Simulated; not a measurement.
A set of related cells and their volume per atom.

Cell A: GaN (wurtzite, P6₃mc), 4 atoms in the cell, k-point mesh 12×12×8 on the run's own vectors.
```yaml
crystal:
  lattice:
    - [3.21864, 0.00000, 0.00000]
    - [-1.60932, 2.78742, 0.00000]
    - [0.00000, 0.00000, 5.24349]
  atoms:
    - { symbol: Ga, position: [0.66667, 0.33333, 0.49912] }
    - { symbol: Ga, position: [0.33333, 0.66667, 0.99912] }
    - { symbol: N, position: [0.66667, 0.33333, 0.87588] }
    - { symbol: N, position: [0.33333, 0.66667, 0.37588] }
```

Cell B: GaN (Pm-3n), 12 atoms in the cell; this is a structure built by hand that this text hasn't matched to a measured one, k-point mesh 6×6×6 on the run's own vectors.
```xyz
12
Lattice="5.5721 0.0000 0.0000 0.0000 5.5721 0.0000 0.0000 0.0000 5.5721" Properties=species:S:1:pos:R:3 pbc="T T T"
Ga     1.3930     0.0000     2.7861
Ga     4.1791     0.0000     2.7861
Ga     2.7861     1.3930     0.0000
Ga     2.7861     4.1791     0.0000
Ga     0.0000     2.7861     1.3930
Ga     0.0000     2.7861     4.1791
N      1.3930     2.7861     0.0000
N      4.1791     2.7861     0.0000
N      0.0000     1.3930     2.7861
N      0.0000     4.1791     2.7861
N      2.7861     0.0000     1.3930
N      2.7861     0.0000     4.1791
```

Plane-wave PAW calculations with the program, its PAW set soft_1. Each column's cells are at rest at that level. The structures are the rest points that the relaxations reached, not proven lowest. The meshes named are those of the closing points.

Values (Å³):

```csv
system,PBE,r2SCAN (own geometry)
A,11.76,11.37
B,14.42,13.94
```

With PBE the value of B exceeds that of A by 2.66 Å³. With r2SCAN (own geometry) the value of B exceeds that of A by 2.57 Å³.
